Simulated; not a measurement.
Reaction: C2H3BO2 (ethynylboronic acid, SMILES B(O)(O)C#C) → H2BO2 (SMILES O[B]O, doublet) + C2H (SMILES [C]#C, doublet) (the B-C bond breaks)
Each species at its own B3LYP-D3(BJ)/def2-TZVP minimum, one conformer.

Property: bond dissociation energy (enthalpy at 298 K, B3LYP-D3(BJ) rigid-rotor harmonic-oscillator terms), in kcal/mol. UHF or UKS for unpaired electrons; spin-orbit terms are left out. CBS(X,Y): correlation extrapolated as X^-3, Hartree-Fock from the larger set. A bracket is a step between two methods taken in the basis named. The functionals are non-relativistic, so their differences from the composite hold any scalar relativity. Double hybrids freeze cores in their MP2 part. 'core' is core correlation in cc-pwCVTZ, 'X2C' scalar relativity in cc-pVTZ-DK, both at CCSD(T). The UHF reference of C2H ([C]#C, doublet) is spin-contaminated (<S^2> up to 0.36 over the pure value in the sets run).

CCSD(T)/CBS(cc-pVTZ,cc-pVQZ) + [CCSDT(Q) - CCSD(T)]/cc-pVDZ + core + X2C gives 148.5 kcal/mol.

Task: What does PBE/def2-TZVPD give here, and how do the other levels compare?

Result: PBE gives 145.2 kcal/mol, 3.3 kcal/mol below it. Differences of the others: r2SCAN/def2-TZVPD -6.2; B3LYP/def2-TZVPD -3.8; wB97M-V/def2-TZVPD 4.1; B2PLYP/def2-TZVPD -0.7; CCSD(T)/CBS(cc-pVTZ,cc-pVQZ) + core + X2C 0.8 kcal/mol. With C2H's reference so spin-contaminated, the coupled-cluster value has limits of its own, and these differences don't rank the levels by accuracy.
